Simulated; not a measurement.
# AlS: a composite energy at a relaxed geometry

Computed with the program's Python interface.

`als_composite.py`:
```python
"""A composite energy for AlS: DFT geometry, MP2 basis limit, coupled-cluster correction."""

from dataclasses import dataclass
import itertools

import dft as az
from ase.data import atomic_numbers, covalent_radii
import numpy as np


@dataclass
class Options:
    basis_set: str = "def2-SVP"
    xc: str = "b3lyp"


cfg = Options()

GEOMETRY = """
Al    0.00000    0.00000    0.00000
S     0.00000    0.00000    2.18000
"""


def main() -> None:
    molecule = az.Crystal.molecule()
    for line in GEOMETRY.strip().splitlines():
        symbol, *xyz = line.split()
        molecule = molecule.atom(symbol, [float(v) for v in xyz])

    calculation = (
        molecule.calculation()
        .basis(gaussian=cfg.basis_set)
        .functional(cfg.xc)
        .spin("collinear", total=1)  # two spin channels
    )
    symbols = [site.symbol for site in molecule.cartesian_sites]
    start = np.array([site.position_ang for site in molecule.cartesian_sites], dtype=float)
    report = calculation.relax(force_tolerance=0.01, max_steps=100).run(threads=1).report
    end = np.array(report["positions_ang"])
    # pairs closer than 1.2 times the sum of covalent radii, before or after
    radius = [covalent_radii[atomic_numbers[s]] for s in symbols]
    span = lambda where, i, j: np.linalg.norm(where[i] - where[j])
    bonded = [(i, j) for i, j in itertools.combinations(range(len(symbols)), 2) if min(span(start, i, j), span(end, i, j)) < 1.2 * (radius[i] + radius[j])]
    print("pair        before    after (A)")
    for i, j in bonded:
        print(f"{symbols[i]}{i}-{symbols[j]}{j}".ljust(10), f"{span(start, i, j):8.4f} {span(end, i, j):8.4f}")

    minimum = az.Crystal.molecule()
    for symbol, place in zip(symbols, end):
        minimum = minimum.atom(symbol, place.tolist())
    at_minimum = minimum.calculation().spin("collinear", total=1)
    # MP2 extrapolated to the basis limit, plus the small-basis difference CCSD(T) - MP2
    level = lambda method, basis: at_minimum.basis(gaussian=basis).correlation(method).run(threads=1).report
    small, large, cluster = level("mp2", "cc-pVDZ"), level("mp2", "cc-pVTZ"), level("ccsd_t", "cc-pVDZ")
    corr = lambda each: (each["free_energy_ev"] - each["reference_energy_ev"]) / 27.211386246
    mp2_limit = (27 * corr(large) - 8 * corr(small)) / 19
    pieces = {"HF / cc-pVTZ": large["reference_energy_ev"] / 27.211386246, "MP2 correlation, DZ-TZ limit": mp2_limit, "CCSD(T) - MP2 / cc-pVDZ": corr(cluster) - corr(small)}
    for name, value in pieces.items():
        print(f"{name:32s} {value:14.6f} Ha")
    print(f"{'sum':32s} {sum(pieces.values()):14.6f} Ha")
    print("T1 diagnostic", round(cluster["correlation"]["coupled_cluster"]["t1_diagnostic"], 4))


if __name__ == "__main__":
    main()
```

```console
$ python als_composite.py
pair        before    after (A)
Al0-S1       2.1800   2.0470
HF / cc-pVTZ                        -639.478832 Ha
MP2 correlation, DZ-TZ limit          -0.236265 Ha
CCSD(T) - MP2 / cc-pVDZ               -0.027295 Ha
sum                                 -639.742392 Ha
T1 diagnostic 0.0318
```

Total energies depend on the basis set; only differences at equal settings carry meaning. The sum leaves out core correlation, relativity, the Hartree-Fock basis error and zero-point energy; a DZ-TZ extrapolation is rough. The run takes the species as open-shell (spin multiplicity 2), which needn't be its ground state. b3lyp holds the VWN-RPA fit, as in Gaussian; the form of ORCA and Turbomole is b3lyp5. Inner cores stay frozen, so this is valence correlation. For Al to Cl the sets with a tight d function, cc-pV(X+d)Z, are usual. The spin state was assumed, and another may lie lower. An extrapolation from small basis sets is rough. Hardware and time: 13 s on 1 thread of Arm Neoverse V1 (shared host), peak memory 0.18 GiB.
